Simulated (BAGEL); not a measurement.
# [NH3]+ (SMILES [NH3+]) at NEVPT2(7,7)/6-31G(d) (density fitting with qzvpp-jkfit, spherical functions)

Aim: the vertical ionisation energy of [NH3]+ at NEVPT2(7,7)/6-31G* (density fitting with qzvpp-jkfit, spherical functions), from 2 runs. 

The results are computed with BAGEL 1.2.2.

2 further runs of the same task are left out: 2 set aside as unsound or not needed.

## Step 1: The structure to begin with

The species is [NH3]+ (4 atoms), meant as a doublet with charge +1. As SMILES, `[NH3+]`. The shape is that of a GFN2-xTB optimisation.

Bond lengths: N1–H2 1.028 Å, N1–H3 1.028 Å, N1–H4 1.028 Å. Angles: H2–N1–H3 120.0°, H2–N1–H4 120.0°, H3–N1–H4 120.0°.

## Step 2: The energy at NEVPT2(7,7)/6-31G(d) (density fitting with qzvpp-jkfit, spherical functions)

Input file input.json:

```json
{ "bagel" : [

{
  "title" : "molecule",
  "basis" : "6-31gs.json",
  "df_basis" : "qzvpp-jkfit",
  "angstrom" : true,
  "geometry" : [
    { "atom" : "N", "xyz" : [    0.000140,   -0.000820,   -0.000330 ] },
    { "atom" : "H", "xyz" : [    0.510700,   -0.238750,    0.859300 ] },
    { "atom" : "H", "xyz" : [   -0.995460,   -0.239520,   -0.089810 ] },
    { "atom" : "H", "xyz" : [    0.484620,    0.479080,   -0.769160 ] }
  ]
},
{
  "title" : "hf",
  "charge" : 2
},
{
  "title" : "casscf",
  "nstate" : 1,
  "nact" : 7,
  "nclosed" : 1,
  "charge" : 1,
  "nspin" : 1,
  "maxiter" : 200,
  "natocc" : true
},
{
  "title" : "nevpt2",
  "nstate" : 1,
  "nact" : 7,
  "nclosed" : 1,
  "charge" : 1,
  "nspin" : 1,
  "maxiter" : 200,
  "natocc" : true,
  "ncore" : 1
}

]}
```

The basis set 6-31G* is read from a file made from the Basis Set Exchange's data (not shown).

Run with:

```bash
$ BAGEL_NUM_THREADS=1 BAGEL input.json > input.out
```

Log:

```text
* using 1 threads per process

  ===============================================================
  ===============================================================

  *** Geometry ***

  { "atom" : "N", "xyz" : [      0.000265,     -0.001550,     -0.000624 ] },
  { "atom" : "H", "xyz" : [      0.965083,     -0.451172,      1.623842 ] },
  { "atom" : "H", "xyz" : [     -1.881147,     -0.452627,     -0.169716 ] },
  { "atom" : "H", "xyz" : [      0.915799,      0.905330,     -1.453502 ] },

  Number of auxiliary basis functions:      131

  Since a DF basis is specified, we compute 2- and 3-index integrals:
    o Being stored without compression. Storage requirement is 0.000 GB

  Number of basis functions:       20
  Number of electrons      :       10

    * METHOD: MOLECULE                             0.01

  *** RHF ***

  === Nuclear Repulsion ===
    11.7049204604

      * DIIS with orbital gradients will be used.

  === RHF iteration (6-31gs.json) ===
      0        -54.94433576          0.04864661           0.00
      1        -55.02682083          0.01178371           0.00
      2        -55.03142101          0.00195198           0.00
      3        -55.03158395          0.00012306           0.00
      4        -55.03158444          0.00001418           0.00
      5        -55.03158445          0.00000030           0.00
      6        -55.03158445          0.00000007           0.00
      7        -55.03158445          0.00000002           0.00
      8        -55.03158445          0.00000000           0.00
    * SCF iteration converged.

    * Permanent dipole moment:
           (    0.000152,    -0.001062,    -0.000455) a.u.

    * METHOD: HF                                   0.02

  ---------------------------
      CASSCF calculation
  ---------------------------

    * nstate   :      1
    * nclosed  :      1
    * nact     :      7
    * nvirt    :     12
  === CASSCF iteration (6-31gs.json) ===

    * Using the second-order algorithm

      0  0       -55.87491267     4.00e-02      0.00

      1  0       -55.92950892     4.74e-03      0.01

      2  0       -55.94059507     1.25e-03      0.01

      3  0       -55.94088037     3.98e-04      0.01

      4  0       -55.94088653     9.80e-05      0.01

      5  0       -55.94088684     2.33e-05      0.01

      6  0       -55.94088686     5.53e-06      0.01

      7  0       -55.94088686     1.32e-06      0.01

      8  0       -55.94088686     3.18e-07      0.01

      9  0       -55.94088686     7.67e-08      0.01

     10  0       -55.94088686     1.86e-08      0.01

     11  0       -55.94088686     4.58e-09      0.01

    * Second-order optimization converged. *

     guess   0:   closed 111....              open ...1...

  === FCI iteration ===

      0  0       -55.86580298     1.20e-02      0.00
      1  0       -55.93654181     3.22e-03      0.00
      2  0       -55.94070980     6.67e-04      0.00
      3  0       -55.94088183     1.16e-04      0.00
      4  0       -55.94088663     2.52e-05      0.00
      5  0       -55.94088685     4.46e-06      0.00
      6  0       -55.94088686     7.73e-07      0.00
      7  0       -55.94088686     1.26e-07      0.00
      8  0       -55.94088686     1.66e-08      0.00
      9  0       -55.94088686     2.63e-09      0.00
     10  0       -55.94088686     4.48e-10      0.00
     11  0 *     -55.94088686     6.91e-11      0.00

     * ci vector, state   0, <S^2> = 0.7500
       222a...    -0.9825454111
       22.a.2.    -0.0649697159
       2.2a..2    -0.0649108519
       a22ba..    -0.0533950781

    * METHOD: CASSCF                               0.09

    * freezing 1 orbital

  === DF-NEVPT2 calculation ===

    * 3-index integral transformation done
    * assembly done

      NEVPT2 correlation energy:   -0.0670396704      0.00

          (+0)      0.0000000000
          (+0)'     0.0000000000
          (+1)      0.0000000000
          (+1)'     0.0000000000
          (+2)      0.0000000000
          (-1)      0.0000000000
          (-1)'    -0.0367882185
          (-2)     -0.0302514518

      NEVPT2 total energy:        -56.0079265285

    * METHOD: NEVPT2                               0.99

  ===============================================================
```

Wall time 1.4 s (1 thread of Intel Xeon 6975P-C (Granite Rapids), shared host); peak memory 0.2 GiB.

## Step 3: Singlet [NH3]2+

Input file job.json:

```json
{ "bagel": [

{
  "title": "molecule",
  "basis": "6-31gs.json",
  "df_basis": "qzvpp-jkfit",
  "angstrom": true,
  "geometry": [
    { "atom": "N", "xyz": [    0.000140,   -0.000820,   -0.000330 ] },
    { "atom": "H", "xyz": [    0.510700,   -0.238750,    0.859300 ] },
    { "atom": "H", "xyz": [   -0.995460,   -0.239520,   -0.089810 ] },
    { "atom": "H", "xyz": [    0.484620,    0.479080,   -0.769160 ] }
  ]
},
{ "title": "hf", "charge": 2 },
{ "title": "nevpt2", "nstate": 1, "nact": 7, "nclosed": 1, "charge": 2, "maxiter": 200, "natocc": true, "ncore": 1 }

]}
```

The basis set 6-31G* is read from a file made from the Basis Set Exchange's data (not shown).

Run with:

```bash
$ BAGEL_NUM_THREADS=1 BAGEL job.json > job.out
```

Log:

```text
* using 1 threads per process

  ===============================================================
  ===============================================================

  *** Geometry ***

  { "atom" : "N", "xyz" : [      0.000265,     -0.001550,     -0.000624 ] },
  { "atom" : "H", "xyz" : [      0.965083,     -0.451172,      1.623842 ] },
  { "atom" : "H", "xyz" : [     -1.881147,     -0.452627,     -0.169716 ] },
  { "atom" : "H", "xyz" : [      0.915799,      0.905330,     -1.453502 ] },

  Number of auxiliary basis functions:      131

  Since a DF basis is specified, we compute 2- and 3-index integrals:
    o Being stored without compression. Storage requirement is 0.000 GB

  Number of basis functions:       20
  Number of electrons      :       10

    * METHOD: MOLECULE                             0.01

  *** RHF ***

  === Nuclear Repulsion ===
    11.7049204604

      * DIIS with orbital gradients will be used.

  === RHF iteration (6-31gs.json) ===
      0        -54.94433576          0.04864661           0.00
      1        -55.02682083          0.01178371           0.00
      2        -55.03142101          0.00195198           0.00
      3        -55.03158395          0.00012306           0.00
      4        -55.03158444          0.00001418           0.00
      5        -55.03158445          0.00000030           0.00
      6        -55.03158445          0.00000007           0.00
      7        -55.03158445          0.00000002           0.00
      8        -55.03158445          0.00000000           0.00
    * SCF iteration converged.

    * Permanent dipole moment:
           (    0.000152,    -0.001062,    -0.000455) a.u.

    * METHOD: HF                                   0.02

    * freezing 1 orbital
  ---------------------------
      CASSCF calculation
  ---------------------------

    * nstate   :      1
    * nclosed  :      1
    * nact     :      7
    * nvirt    :     12
  === CASSCF iteration (6-31gs.json) ===

    * Using the second-order algorithm

      0  0       -55.05397283     6.29e-03      0.00

      1  0       -55.10120197     4.17e-03      0.01

      2  0       -55.10628200     4.93e-04      0.01

      3  0       -55.10634518     1.07e-04      0.01

      4  0       -55.10634614     1.68e-05      0.01

      5  0       -55.10634617     2.83e-06      0.01

      6  0       -55.10634617     7.70e-07      0.01

      7  0       -55.10634617     6.72e-07      0.01

[... 279 lines of this table left out ...]

    148  0       -55.10641328     1.28e-08      0.01

    149  0       -55.10641328     1.16e-08      0.01

    150  0       -55.10641328     1.04e-08      0.01

    151  0       -55.10641328     9.42e-09      0.01

    * Second-order optimization converged. *

     guess   0:   closed 111....              open .......

  === FCI iteration ===

      0  0       -55.03115994     1.26e-02      0.00
      1  0       -55.10162087     3.46e-03      0.00
      2  0       -55.10614110     8.50e-04      0.00
      3  0       -55.10640063     1.76e-04      0.00
      4  0       -55.10641214     4.78e-05      0.00
      5  0       -55.10641314     1.62e-05      0.00
      6  0       -55.10641327     5.10e-06      0.00
      7  0       -55.10641328     1.45e-06      0.00
      8  0       -55.10641328     3.67e-07      0.00
      9  0       -55.10641328     6.03e-08      0.00
     10  0       -55.10641328     1.55e-08      0.00
     11  0       -55.10641328     6.73e-09      0.00
     12  0       -55.10641328     1.86e-09      0.00
     13  0       -55.10641328     3.90e-10      0.00
     14  0 *     -55.10641328     8.03e-11      0.00

     * ci vector, state   0, <S^2> = -0.0000
       222....    -0.9845246586
       22...2.     0.0707346170
       2.22...     0.0623142202

  === DF-NEVPT2 calculation ===

    * 3-index integral transformation done
    * assembly done

      NEVPT2 correlation energy:   -0.0434342800      0.00

          (+0)      0.0000000000
          (+0)'     0.0000000000
          (+1)      0.0000000000
          (+1)'     0.0000000000
          (+2)      0.0000000000
          (-1)      0.0000000000
          (-1)'    -0.0224046548
          (-2)     -0.0210296252

      NEVPT2 total energy:        -55.1498475633

    * METHOD: NEVPT2                               2.11

  ===============================================================
```

It took 2.5 s on 1 thread of Intel Xeon 6975P-C (Granite Rapids), shared host; peak memory 0.2 GiB.

## Step 4: Results


| quantity | value |
| --- | --- |
| doublet [NH3]+: total energy | -56.00793 Eh |
| singlet [NH3]2+: total energy | -55.14985 Eh |
| vertical ionisation energy (to the singlet dication) | 23.350 eV |

In words: The vertical ionisation energy comes to 23.35 eV (2253 kJ/mol). Only the singlet of the ionised species was computed; a triplet could lie lower.
